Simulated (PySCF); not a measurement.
Gas-phase reaction: 4 t-C2H2Cl2 = 3 CCl2 + C5H6 (cyclopentadiene) + 2 HCl

Energies from PySCF (xtb for GFN2), thermal terms from the rigid-rotor harmonic-oscillator model, ideal gas at 1 bar. † marks an energy on the PBE0/def2-TZVP geometry and frequencies; other levels use their own. MP2 and CCSD(T) freeze the core. 6-31G* has spherical d functions here. All species are closed-shell singlets. B3LYP is the form with VWN-RPA correlation. MP2 isn't extrapolated to the basis-set limit; its ΔH°(298 K) is 704.9 kJ in def2-SVP and 680.0 kJ in def2-TZVPP. CCSD(T) isn't extrapolated to the basis-set limit. The harmonic model lacks anharmonicity and excited electronic states, which grow with temperature; levels with a mode under 35 cm⁻¹ are left out. Warning, large T1 diagnostic: CCl2 (CCSD(T)/def2-SVP†). Warning, point group unlike the PBE0 one: C5H6 (cyclopentadiene) (GFN2-xTB).

```csv
level,"ΔE electronic, kJ","ΔH°(298 K), kJ","ΔS°(298 K), J/K","ΔG°(1400 K), kJ"
B3LYP/6-31G*,717,678,282,286
B3LYP/def2-TZVP†,657,620,281,229
BLYP/def2-TZVP†,615,578,281,187
CCSD(T)/def2-SVP†,676,639,281,249
GFN2-xTB,627,596,276,220
MP2/def2-TZVPP†,717,680,281,289
PBE/def2-TZVP†,652,615,281,225
PBE0/def2-QZVP†,685,648,281,257
PBE0/def2-TZVP,689,652,281,262
r2SCAN/def2-TZVP†,669,632,281,241
ωB97X-V/def2-TZVP†,685,648,281,257
```
ΔH° is lowest at BLYP/def2-TZVP† and highest at MP2/def2-TZVPP†. No reference value is set beside these.
